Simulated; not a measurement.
Input (r2SCAN0/def2-TZVPD):

Input:
```yaml
crystal:
  periodic: [false, false, false]
  atoms:
    - {symbol: C, position_ang: [-0.00233672, -0.01320033, 0.40656095]}
    - {symbol: C, position_ang: [0.00434316, -0.80707826, -0.83785496]}
    - {symbol: C, position_ang: [0.00558042, 0.70710030, -0.90415124]}
    - {symbol: C, position_ang: [-0.00965178, 0.02786477, 1.68743715]}
    - {symbol: H, position_ang: [-0.90729426, -1.32815147, -1.10616783]}
    - {symbol: H, position_ang: [0.91840434, -1.32918531, -1.09570815]}
    - {symbol: H, position_ang: [0.92166364, 1.20832260, -1.19218898]}
    - {symbol: H, position_ang: [-0.90657413, 1.20935788, -1.20266321]}
    - {symbol: H, position_ang: [-0.01381006, 0.75153746, 2.48477683]}
basis:
  gaussian:
    orbitals: def2-TZVPD
hamiltonian:
  xc: {name: r2SCAN0}
magnetization: {spin_polarized: true, initial_magnetization: 1}
output: {forces: true}
```

Output:

```
Functional definition: r2SCAN0
integrals: 0.08 GiB planned
951 factors; their error is unknown
mean field: 1.14 GiB planned
mean field evaluation 1: about -4217.6698 eV, gradient 3.6e1 eV
mean field evaluation 2: about -4215.9612 eV, gradient 4.0e1 eV
mean field evaluation 4: about -4223.9489 eV, gradient 2.1e0 eV
mean field evaluation 8: about -4223.9880 eV, gradient 2.1e-1 eV
mean field evaluation 16: about -4223.9772 eV, gradient 1.3e-3 eV
mean field -4223.97718715 eV, -155.2282985133 hartree, gradient 5.5e-5 eV, S^2 0.773898; 0 other end points of the search recorded, 0 dependent functions left out
the calculation of the forces begins
reference -4223.97719900 eV, -155.2282989488 hartree; 15, 14 occupied and 178, 179 virtual orbitals, 951 factors
Total energy: -4223.97719900 eV, -155.2282989488 hartree
Atom 0 at    -0.002337    -0.013200     0.406561 Å, force     0.002832     0.027822    -0.491618 eV/Å
Atom 1 at     0.004343    -0.807078    -0.837855 Å, force    -0.000976     0.208259     0.190912 eV/Å
Atom 2 at     0.005580     0.707100    -0.904151 Å, force    -0.001561    -0.215260     0.251245 eV/Å
Atom 3 at    -0.009652     0.027865     1.687437 Å, force    -0.000007     0.051755     0.006261 eV/Å
Atom 4 at    -0.907294    -1.328151    -1.106168 Å, force     0.090111     0.079079     0.035886 eV/Å
Atom 5 at     0.918404    -1.329185    -1.095708 Å, force    -0.090426     0.079182     0.034852 eV/Å
Atom 6 at     0.921664     1.208323    -1.192189 Å, force    -0.088520    -0.078752     0.038569 eV/Å
Atom 7 at    -0.906574     1.209358    -1.202663 Å, force     0.087983    -0.078852     0.039581 eV/Å
Atom 8 at    -0.013810     0.751537     2.484777 Å, force     0.000564    -0.073234    -0.105688 eV/Å
Dipole moment:     0.001290     0.113690    -0.213934 e Å
```
